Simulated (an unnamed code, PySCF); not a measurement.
System: CH4O2 (charge 0, singlet). 
Structure (B3LYP-D3(BJ)/def2-TZVP (unnamed code) minimum search):
```
C
H 1 1.0928
H 1 1.0928 2 109.93
O 1 1.4063 2 105.14 3 120.65
H 4 0.9650 1 108.19 2 -176.05
O 1 1.4063 2 111.93 3 -116.46
H 6 0.9650 1 108.19 2 -56.73
```
Charge 0, spin multiplicity 1.


Property: enthalpy of formation at 298 K (from the atomisation energy, B3LYP-D3(BJ)/def2-TZVP harmonic zero-point and thermal terms from PySCF, and the atoms' enthalpies of formation in the G2/97 table; no spin-orbit terms, and no core term in the frozen-core levels), in kcal/mol. Cores are frozen in the correlated levels unless marked. UHF or UKS for open shells. No spin-orbit coupling. No relativistic terms. The coupled-cluster limit lacks core correlation, which all-electron functionals hold. CBS(X,Y): correlation extrapolated as X^-3; Hartree-Fock from the larger set. [CCSD(T)-MP2]/basis is that difference in the basis named.

Measured: -93.8 kcal/mol (Active Thermochemical Tables 1.112 (ions: stationary electron), as tabulated in the package chemicals); it holds spin-orbit and relativistic effects, and any other conformers, which these rows lack, and core correlation, which the frozen-core levels lack.

```tsv
level	program	enthalpy of formation at 298 K (kcal/mol)	error against measurement
HF/STO-3G	unnamed code	79.7	173.5
HF/6-31G*	unnamed code	114.3	208.1
HF/cc-pVDZ	unnamed code	115.3	209.1
HF-D3(BJ)/def2-TZVPD	PySCF + dftd3	88.6	182.4
PBE-D3(BJ)/def2-TZVPD	unnamed code + dftd3	-108.2	-14.4
BLYP/def2-TZVPD	unnamed code	-90.1	3.7
M06-L-D4/def2-TZVPD	PySCF + dftd4	-78.4	15.4
B3LYP/def2-TZVPD	unnamed code	-87.6	6.2
PBE0-D3(BJ)/def2-TZVPD	unnamed code + dftd3	-89.6	4.2
PBE0-D4/def2-TZVPD	unnamed code + dftd4	-89.4	4.4
M06-2X/def2-TZVPD	PySCF	-93.6	0.2
MN15-D3(BJ)/def2-TZVPD	PySCF + dftd3	-95.3	-1.5
wB97X/def2-TZVPD	unnamed code	-88.7	5.1
RI-MP2/aug-cc-pVTZ	unnamed code	-94.6	-0.8
RI-MP2/cc-pVTZ	unnamed code	-89.0	4.8
RI-MP2/CBS(cc-pVTZ,cc-pVQZ)	unnamed code	-108.4	-14.6
SCS-MP2/cc-pVDZ	unnamed code	-44.6	49.2
SCS-MP2/aug-cc-pVTZ	unnamed code	-90.4	3.4
CCSD(T)/cc-pVDZ	unnamed code	-39.3	54.5
CCSD(T) with core electrons/cc-pwCVTZ	unnamed code	-77.9	15.9
RI-MP2/CBS(aug-cc-pVTZ,aug-cc-pVQZ)+[CCSD(T)-MP2]/aug-cc-pVTZ	unnamed code	-95.2	-1.4
```
